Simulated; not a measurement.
CsCl-type TlCl

Calculation: r²SCAN (plane waves, PAW).

Run with plane-wave cutoff 500 eV, 8×8×8 k mesh, gaussian smearing 0.02 eV, scalar-relativistic PAW data made under PBE.

Cell (relaxed at this level):

```yaml
crystal:
  lattice:
    - [3.83899, 0.00000, 0.00000]
    - [0.00000, 3.83899, 0.00000]
    - [0.00000, 0.00000, 3.83899]
  atoms:
    - { symbol: Tl, position: [0.00000, 0.00000, 0.00000] }
    - { symbol: Cl, position: [0.50000, 0.50000, 0.50000] }
```

- band gap = 2.51 eV (on the SCF k mesh)

Spin–orbit coupling is not included; with these elements it can move the gap by several tenths of an eV or more.

Computed values are for the static lattice.
